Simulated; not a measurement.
Job for the program: R-B3LYP/def2-TZVPPD on CH2O (SMILES C=O) with ghost functions, monomers drawn apart or pushed together. Files ending in .json are basis or fitting sets from the Basis Set Exchange.

Input:
```yaml
crystal:
  periodic: [false, false, false]
  atoms:
    - {symbol: C, position_ang: [0.57428485, -0.03367136, -0.12531742]}
    - {symbol: O, position_ang: [0.11132534, 0.85422590, 0.54078770]}
    - {symbol: H, position_ang: [0.63669254, 0.04195598, -1.22500207]}
    - {symbol: H, position_ang: [0.95877273, -0.96557360, 0.32760849]}
basis:
  gaussian:
    orbitals: def2-TZVPPD.json
    ghost_atoms:
      - {symbol: C, position_ang: [0.00535203, 0.33343496, 4.43399587]}
      - {symbol: N, position_ang: [0.06231019, -0.00346407, 5.52888303]}
      - {symbol: H, position_ang: [-0.03998035, 0.63285050, 3.40110991]}
hamiltonian:
  xc: {name: B3LYP}
scf: {lower_state_search: off}
```

The log:

```
WARN dft: RAYON_NUM_THREADS=1 ignored (pool sized by the plan → 1); use --threads N
Functional definition: B3LYP
these checks for a lower state are left out or cut short: stability, starts, cluster_reference, orbital_swaps, neighbouring_geometries, increment
integrals: 0.07 GiB planned
861 factors; their error is unknown
mean field: 0.72 GiB planned
mean field evaluation 1: about -3113.8418 eV, gradient 4.4e1 eV
mean field evaluation 2: about -3105.1724 eV, gradient 8.1e1 eV
mean field evaluation 4: about -3117.2108 eV, gradient 2.9e0 eV
mean field evaluation 8: about -3117.2257 eV, gradient 6.2e-2 eV
mean field -3117.22572313 eV, -114.5559323936 hartree, gradient 6.1e-6 eV, S^2 0.000000; 0 other end points of the search recorded, 0 dependent functions left out
reference -3117.22593663 eV, -114.5559402395 hartree; 8, 8 occupied and 194, 194 virtual orbitals, 861 factors
Total energy: -3117.22593663 eV, -114.5559402395 hartree
Checks for a lower state left out: stability, starts, cluster_reference, orbital_swaps, neighbouring_geometries, increment
```

The run converged.

Cost: roughly 2.3 core-seconds.
